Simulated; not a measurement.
Input file:

```yaml
crystal:
  periodic: [false, false, false]
  atoms:
    - {symbol: Si, position_ang: [0.000000, 0.000000, 0.000000]}
    - {symbol: As, position_ang: [0.000000, 0.000000, 2.172600]}
basis:
  gaussian: {orbitals: STO-3G}
total_charge: 1
magnetization: {spin_polarized: false, initial_magnetization: 2}
correlation: {method: mp4, electrons: outside_noble_gas}
```

```sh
$ dft run in.yaml --threads 1 --pin off --events-out ev --progress --plain --max-ram 2393MiB
```

(1) One thing in this input was set wrong on purpose, beside settings that are merely unusual. What is the gravest fault, and what does the program do?

Results:

(1) A method name that the input doesn't accept. How the run ends: refused.
```
Error: YAML parse error: error: line 10 column 23: unknown variant `mp4`, expected one of mp2, rpa, ccsd, ccsd_t, bccd, bccd_t, ccsdt, ccsdt_q, ccsdt_q_b, ccsdtq, fci, sc_nevpt2, fic_nevpt4_sd, fic_mrcisd_q, fic_mrcisd_q_relaxed
  --> <input>:10:23
   |
 8 | total_charge: 1
 9 | magnetization: {spin_polarized: false, initial_magnetization: 2}
10 | correlation: {method: mp4, electrons: outside_noble_gas}
   |                       ^ unknown variant `mp4`, expected one of mp2, rpa, ccsd, ccsd_t, bccd, bccd_t, ccsdt, ccsdt_q, ccsdt_q_b, ccsdtq, fci, sc_nevpt2, fic_nevpt4_sd, fic_mrcisd_q, fic_mrcisd_q_relaxed
```

The CCSD(T)/STO-3G run behind this (2 atoms in its input) lasted 0.03 s of wall time on one thread of Arm Neoverse V1. The host was shared with other jobs. The program was a development build.
